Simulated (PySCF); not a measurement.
# C₅H₈S: magnetic properties

Computed with PySCF 2.14.0 and routines of our own; the level stands in each step. Atoms count from 0.

## Step 1: The starting structure

14 atoms, charge 0, multiplicity 1; geometry from: GFN2-xTB.

## Step 2: Optimising the geometry at PBE0-D3(BJ)/def2-SVP

The job: settings as JSON, then the geometry in Å.

```
{"job": {"xc": "PBE0", "basis": "def2-SVP", "d3": "d3bj", "grid": 1, "kind": "geom"}, "charge": 0, "multiplicity": 1}
C     -2.220820    -0.840284    -0.418818
C     -0.952638    -0.578032    -0.688540
C     -0.117133     0.338651     0.098379
C      0.959632     1.149390    -0.574783
C      1.341156     0.007819     0.305317
S      2.106603     0.377760     1.892669
H     -2.728255    -0.382769     0.414444
H     -2.801832    -1.517447    -1.019982
H     -0.462441    -1.048665    -1.531001
H     -0.623029     0.808976     0.933173
H      1.102263     1.035653    -1.639064
H      1.133011     2.149955    -0.210073
H      1.741978    -0.888397    -0.149116
H      1.520826    -0.613083     2.565228
```

Launch:

```console
$ OMP_NUM_THREADS=1 python excited_run.py task.json out
```

This one command runs all jobs of the session in turn.

**Question.** How long does this first job take on 1 thread of Arm Neoverse N1, shared host, and how much memory does it need?

About 32 s, with a peak of 0.56 GiB.
